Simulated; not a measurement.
The input, for the program:

```yaml
crystal:
  periodic: [false, false, false]
  atoms:
    - {symbol: Si, position_ang: [0.000000, 0.000000, -3.243397]}
    - {symbol: Mg, position_ang: [0.000000, 0.000000, -0.632802]}
    - {symbol: H, position_ang: [0.000000, 0.000000, 3.876198]}
basis:
  gaussian: {orbitals: 6-31G, fitting: {mean_field: def2-universal-jkfit}}
magnetization: {spin_polarized: true, initial_magnetization: 1}
correlation: {method: bccd_t, electrons: outside_noble_gas}
scf: {lower_state_search: off}
```

```sh
$ dft run in.yaml --threads 1 --pin off --events-out ev --progress --plain --max-ram 2393MiB
```

The program prints:

```
these checks for a lower state are left out or cut short: stability, starts, cluster_reference, orbital_swaps, neighbouring_geometries, increment
258 factors; integrals over basis functions are off by at most 2.1e-1 eV
mean field evaluation 1: about -13297.7820 eV, gradient 1.0e1 eV
mean field evaluation 2: about -13284.8733 eV, gradient 2.1e1 eV
mean field evaluation 4: about -13300.4755 eV, gradient 4.0e0 eV
mean field evaluation 8: about -13301.1814 eV, gradient 4.6e-1 eV
mean field evaluation 16: about -13303.7628 eV, gradient 1.6e-6 eV
mean field -13303.76279180 eV, -488.9042649842 hartree, gradient 1.6e-6 eV, S^2 1.763393; 0 other end points of the search recorded, 0 dependent functions left out
10 core orbitals not correlated: weight in the atoms' cores, before any rotation towards them, 1.000 or more for the frozen orbitals, at most 0.000 for the correlated occupied ones
reference -13303.76279180 eV, -488.9042649842 hartree; 4, 3 occupied and 14, 15 virtual orbitals, 258 factors
second order -0.90769991 eV of doubles, -0.00000000 eV of singles
cycle   1  -1.20155317 eV  change   -2.9e-1 eV  update   7.3e-2
cycle   2  -1.40576579 eV  change   -2.0e-1 eV  update   4.1e-2
cycle   3  -1.43501130 eV  change   -2.9e-2 eV  update   2.0e-2
cycle   4  -1.44344367 eV  change   -8.4e-3 eV  update   1.2e-2
cycle   5  -1.45286664 eV  change   -9.4e-3 eV  update   9.0e-3
...
cycle  26  -1.47789552 eV  change    2.3e-5 eV  update   3.2e-5
cycle  27  -1.47788911 eV  change    6.4e-6 eV  update   1.9e-5
cycle  28  -1.47788576 eV  change    3.3e-6 eV  update   1.4e-5
cycle  29  -1.47788375 eV  change    2.0e-6 eV  update   1.1e-5
cycle  30  -1.47788028 eV  change    3.5e-6 eV  update   1.0e-5
cycle  31  -1.47787663 eV  change    3.7e-6 eV  update   9.1e-6
cycle  32  -1.47787274 eV  change    3.9e-6 eV  update   8.5e-6
cycle  33  -1.47786671 eV  change    6.0e-6 eV  update   8.0e-6
cycle  34  -1.47786112 eV  change    5.6e-6 eV  update   7.3e-6
cycle  35  -1.47785654 eV  change    4.6e-6 eV  update   6.5e-6
perturbative correction -0.05528616 eV, -0.0020317291 hartree
Total energy: -13305.29593450 eV, -488.9606069395 hartree
Checks for a lower state left out: stability, starts, cluster_reference, orbital_swaps, neighbouring_geometries, increment
```

Ran on 1 thread of Arm Neoverse V1, shared host: 0.45 s wall, 0.22 GiB peak host memory.
